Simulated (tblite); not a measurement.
Species: C4H10S (charge +1 and doublet state).
Geometry (GFN2-xTB, Å), atoms numbered from 1 in this order:
```
atom  x, y, z in Å
C1     2.2011   -0.6972    0.1288
C2     1.5578    0.6828    0.0070
S3     0.0341    0.5678   -0.9549
C4    -1.1936    0.2508    0.3228
C5    -2.5439   -0.1228   -0.2429
H6     3.1529   -0.5882    0.6440
H7     1.5747   -1.3770    0.7014
H8     2.3959   -1.1324   -0.8481
H9     1.3410    1.1082    0.9857
H10    2.2177    1.3482   -0.5508
H11   -1.2646    1.1614    0.9280
H12   -0.7985   -0.5373    0.9717
H13   -3.2470   -0.2756    0.5725
H14   -2.4915   -1.0408   -0.8242
H15   -2.9406    0.6600   -0.8857
```

Method: GFN2-xTB as coded in tblite; computed harmonic values from a numerical Hessian at the method's own geometry, unscaled. This tight-binding method is rough: wavenumbers can miss measured ones by several per cent, in bad cases by 10 to 20. One conformer, not necessarily the lowest. Open shells enter through the occupations alone, without spin polarisation, and single modes of such species can be off by tens of per cent.

Harmonic wavenumbers (cm⁻¹): 34.3, 56.9, 166.1, 179.0, 226.6, 256.4, 341.0, 674.0, 684.6, 690.1, 801.5, 951.9, 987.4, 997.2, 1025.2, 1027.7, 1081.7, 1144.3, 1178.7, 1203.2, 1210.3, 1342.9, 1394.3, 1399.3, 1411.5, 1444.8, 1448.9, 1452.1, 1467.0, 2913.2, 2936.9, 2995.3, 3007.4, 3043.6, 3045.4, 3048.5, 3049.4, 3057.9, 3058.8.

A = 8672, B = 1990, C = 1836 MHz; mass 90.050 u (most abundant isotopes); point group C1, symmetry number 1; spin multiplicity 2.

Question: What is the zero-point energy?

Answer: Half the sum of the wavenumbers: 28218 cm⁻¹ = 337.56 kJ/mol.

Question: Entropy at 298.15 K, 1 bar (ideal gas, RRHO, classical rotation)?

Answer: Translation 164.98, rotation 111.80, vibration 91.14, spin (R ln 2) 5.76: S = 373.7 J/(mol K).

Question: And Cp and H(298.15 K) − H(0)?

Answer: Cp = 116.74 J/(mol K), of which vibrations give 83.48 (their classical limit is 39 R = 324.3); H(298.15 K) − H(0) = 23.16 kJ/mol without the zero-point energy, 13.25 from vibrations.

Question: How do the functions run with temperature in this model?

Answer: 
```csv
T (K),S (J/(mol K)),Cp (J/(mol K)),H − H(0) (kJ/mol),G − H(0) (kJ/mol),ln q(vib)
50,237.8,51.4,2.11,-9.79,0.70
100,278.7,67.8,5.10,-22.77,1.77
373.15,402.3,138.9,32.75,-117.36,6.95
500,447.9,173.3,52.62,-171.31,9.16
750,528.4,223.7,102.67,-293.59,13.41
1000,597.7,258.2,163.17,-434.56,17.44
```

q(vib) and H(0) count from the zero-point level.

Question: Blend soft modes into free rotors: weight 1/[1 + (100 cm⁻¹/ν̃)⁴] for the oscillator and the rest for a rotor with moment μB/(μ + B), μ = h/(8π²ν), B = 10⁻⁴⁴ kg m². What vibrational entropy results?

Answer: 79.98 J/(mol K) in place of 91.14, which changes −T·S at 298.15 K by +3.33 kJ/mol.

Question: Which modes carry the vibrational entropy at 298.15 K?

Answer: 34.3 cm⁻¹: 23.28; 56.9 cm⁻¹: 19.09; 166.1 cm⁻¹: 10.37; 179.0 cm⁻¹: 9.79; 226.6 cm⁻¹: 7.97; 256.4 cm⁻¹: 7.05 J/(mol K); the other 33 give 13.59 together.

Hindered rotation and anharmonicity are outside this model. Other conformers, if any are populated, would add a mixing term that is left out. The structure is chiral; the term R ln 2 for an equal mix with its mirror image is left out.

On one thread of an Arm Neoverse V2, no GPU, on a shared host, this took 0.29 s. The figure is for the frequency step alone.
